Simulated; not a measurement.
## Molecular dynamics of BFH$_{3}$N

Input file:

```yaml
crystal:
  periodic: [false, false, false]
  atoms:
    - { symbol: B, position_ang: [-0.448216, -0.30092, 0.450328] }
    - { symbol: H, position_ang: [0.922766, -0.076032, 0.78985] }
    - { symbol: F, position_ang: [1.330027, 0.414195, -0.107652] }
    - { symbol: "N", position_ang: [-1.278049, -0.074087, -0.610534] }
    - { symbol: H, position_ang: [-2.256924, -0.342285, -0.608028] }
    - { symbol: H, position_ang: [-0.947706, 0.37913, -1.460163] }
basis:
  gaussian: { orbitals: def2-SVP }
hamiltonian:
  xc: b3lyp
  dispersion: d4
md:
  timestep: 0.5
  n_steps: 200
  ensemble: nve
  temperature: 100.0
  initial_velocities: maxwell_boltzmann
  seed: 3604
```

Run as:

```bash
$ dft run input.yaml --threads 1 --pin off --max-ram 2048MiB --backend cpu --events-out ev --progress --plain --runs-dir out
```

It starts at the highest image of a converged band. Of that band: Neighbouring images differ by up to 1.8 eV, so the band resolves the path poorly. A vibrational analysis at the climbing image gives one clearly imaginary mode, 848i cm⁻¹: a first-order saddle point.

Output, in part (step lines, the closing report, with atoms numbered from 0):

```
md step     0: t =     0.00 fs  T =   100.0 K  F+E_penalty+E_count = -4926.58163888 eV  E_kin = 0.051704 eV  conserved = -4926.52993488 eV  (24 SCF iters)
md step     1: t =     0.50 fs  T =    98.2 K  F+E_penalty+E_count = -4926.58069520 eV  E_kin = 0.050780 eV  conserved = -4926.52991542 eV  (25 SCF iters)
md step     2: t =     1.00 fs  T =    93.4 K  F+E_penalty+E_count = -4926.57813378 eV  E_kin = 0.048267 eV  conserved = -4926.52986694 eV  (23 SCF iters)
md step     3: t =     1.50 fs  T =    86.8 K  F+E_penalty+E_count = -4926.57470756 eV  E_kin = 0.044898 eV  conserved = -4926.52980996 eV  (22 SCF iters)
md step     4: t =     2.00 fs  T =    80.3 K  F+E_penalty+E_count = -4926.57130749 eV  E_kin = 0.041541 eV  conserved = -4926.52976626 eV  (22 SCF iters)
md step     5: t =     2.50 fs  T =    75.2 K  F+E_penalty+E_count = -4926.56862321 eV  E_kin = 0.038873 eV  conserved = -4926.52974994 eV  (22 SCF iters)
md step     6: t =     3.00 fs  T =    71.9 K  F+E_penalty+E_count = -4926.56691650 eV  E_kin = 0.037153 eV  conserved = -4926.52976359 eV  (22 SCF iters)
md step     7: t =     3.50 fs  T =    70.0 K  F+E_penalty+E_count = -4926.56598123 eV  E_kin = 0.036184 eV  conserved = -4926.52979748 eV  (22 SCF iters)
[... lines left out ...]
Total energy: -4928.91361572 eV, -181.1342344401 hartree
Atom 0 at     0.050840    -0.194855     0.389554 Å, force    -7.212825    -0.453441    -2.053801 eV/Å
Atom 1 at    -0.334482    -0.700897     1.583459 Å, force     1.108259     0.939705    -2.159635 eV/Å
Atom 2 at     1.075145     0.351790    -0.054907 Å, force     4.184534     1.141681    -0.071001 eV/Å
Atom 3 at    -1.229613     0.012784    -0.714708 Å, force     4.590057    -0.324596     6.118449 eV/Å
Atom 4 at    -1.774867    -0.496733    -0.077740 Å, force    -2.664858    -0.990438    -0.200420 eV/Å
Atom 5 at    -1.393633    -0.009977    -1.678837 Å, force    -0.005166    -0.312911    -1.633593 eV/Å
Dipole moment:    -0.079960    -0.217606     0.001386 e Å
```

The steps, from the saved trajectory:

| time (fs) | T (K) | potential energy less start (eV) | conserved less start (meV/atom) |
| --- | --- | --- | --- |
| 0 | 100 | 0.000 | 0.00 |
| 3 | 72 | 0.015 | 0.03 |
| 6 | 56 | 0.023 | 0.03 |
| 9 | 67 | 0.017 | 0.00 |
| 12 | 47 | 0.028 | 0.03 |
| 15 | 31 | 0.036 | 0.03 |
| 18 | 34 | 0.034 | 0.01 |
| 21 | 41 | 0.031 | 0.03 |
| 24 | 58 | 0.022 | 0.02 |
| 27 | 68 | 0.017 | 0.02 |
| 30 | 112 | -0.006 | 0.05 |
| 33 | 283 | -0.094 | 0.06 |
| 36 | 798 | -0.360 | 0.16 |
| 39 | 2289 | -1.131 | 0.16 |
| 42 | 4665 | -2.364 | -0.51 |
| 45 | 5840 | -2.971 | -0.48 |
| 48 | 5759 | -2.929 | -0.53 |
| 51 | 4424 | -2.239 | -0.47 |
| 54 | 3781 | -1.907 | -0.71 |
| 57 | 5457 | -2.774 | -0.70 |
| 60 | 5278 | -2.680 | -0.46 |
| 63 | 2646 | -1.316 | 0.09 |
| 66 | 3235 | -1.621 | 0.03 |
| 69 | 5767 | -2.934 | -0.71 |
| 72 | 3729 | -1.870 | 1.12 |
| 75 | 5440 | -2.776 | -2.46 |
| 78 | 2331 | -1.152 | 0.34 |
| 81 | 2735 | -1.362 | 0.13 |
| 84 | 5660 | -2.881 | -1.11 |
| 87 | 2680 | -1.328 | 1.09 |
| 90 | 6378 | -3.264 | -2.98 |
| 93 | 5228 | -2.656 | -0.65 |
| 96 | 3676 | -1.849 | -0.04 |
| 99 | 4130 | -2.086 | -0.34 |

All steps were run. The conserved energy stayed within 4.8 meV per atom of its start (net change -1.2 meV per atom), so there is no drift, though single steps change it by up to 28 meV in the whole system, a sign of fast motions only just resolved. The kinetic energy rose, since the run started high on the potential surface and went downhill. A run of 0.1 ps of so small a system gives no equilibrium averages. The orbitals stay closed-shell, which can raise the energy where a bond breaks towards radicals; this wasn't checked here.

Between its relaxed ends the band would form H2–F3 and break B1–H2, B1–F3. These pairs go: H2–F3 1.10 → 2.40 Å, B1–H2 1.43 → 1.35 Å, B1–F3 2.00 → 1.24 Å. In the last frame they stand as before the step (other bonds may differ from the relaxed reactants and products). These pairs come and go: their bonding changes 13 times, last at 100 of 100 fs, so the outcome isn't settled. It ends as one piece, BFH3N. Pairs count as bonded within 1.25 times the sum of covalent radii (0.12 Å more for H–H).

Last frame:

```xyz
6
Properties=species:S:1:pos:R:3
B 0.051 -0.195 0.390
H -0.335 -0.701 1.583
F 1.075 0.352 -0.055
N -1.230 0.013 -0.715
H -1.775 -0.497 -0.078
H -1.394 -0.010 -1.679
```

Run time: 4 min on 1 thread of Arm Neoverse V1, on a shared host, peak memory 0.097 GiB.
